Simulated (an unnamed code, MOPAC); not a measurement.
Species: hydrogen cyanide, CHN, net charge 0, singlet state. SMILES: C#N
Geometry: optimised at B3LYP-D3(BJ)/def2-TZVP (unnamed code).

Wanted: vertical ionisation energy to the doublet, in eV. Terms: dispersion terms only where a functional's name holds one; non-relativistic; spin-orbit terms left out; each state is the SCF solution reached for its charge and spin; 6-31G* and kin with 6d, 5d where marked; UHF or UKS for open shells. Ab initio and DFT rows: single points at B3LYP-D3(BJ) geometries (unnamed code). Semi-empirical rows: differences of heats of formation at the shared geometry for vertical values.

```json
[
 {"species": "charge 1, doublet", "coefficient": "+1", "E at B3LYP/6-31G* (unnamed code), Eh": "-92.92166", "E at wB97M-V/def2-TZVPD (unnamed code), Eh": "-92.93211", "heat of formation at MNDO (MOPAC), kcal/mol": "344.67"},
 {"species": "charge 0, singlet", "coefficient": "-1", "E at B3LYP/6-31G* (unnamed code), Eh": "-93.42233", "E at wB97M-V/def2-TZVPD (unnamed code), Eh": "-93.43265", "heat of formation at MNDO (MOPAC), kcal/mol": "35.70"}
]
```

Measured values: CCCBDB table in ASE; they hold spin-orbit and core effects. For C#N (CHN) (vertical ionisation energy to the doublet) the tabulated value and CCSD(T)/CBS(def2-TZVPPD,def2-QZVPPD) (unnamed code) part by 0.27 eV: the tabulated value lies close to the adiabatic threshold (the first peak of the photoelectron band), whereas the computed values hold the nuclei fixed. A small error against it is therefore no proof of an accurate vertical energy.  Value to compare with, the measured value: 13.61 eV. 1 Eh = 27.2114 eV and 1 eV = 23.0605 kcal/mol.

Q: Compute it at each level from the table, and compare with the measured value.

A: 
- B3LYP/6-31G*: the sum of coefficient times E is 0.50067 Eh, or 13.624 eV. Result: 13.62 eV. Its error against the measured value is 0.01 eV.
- wB97M-V/def2-TZVPD: the sum of coefficient times E is 0.50054 Eh, or 13.620 eV. Result: 13.62 eV. Its error against the measured value is 0.01 eV.
- MNDO: the sum of coefficient times heat of formation is 308.97 kcal/mol, or 13.40 eV. Its error against the measured value is -0.21 eV.
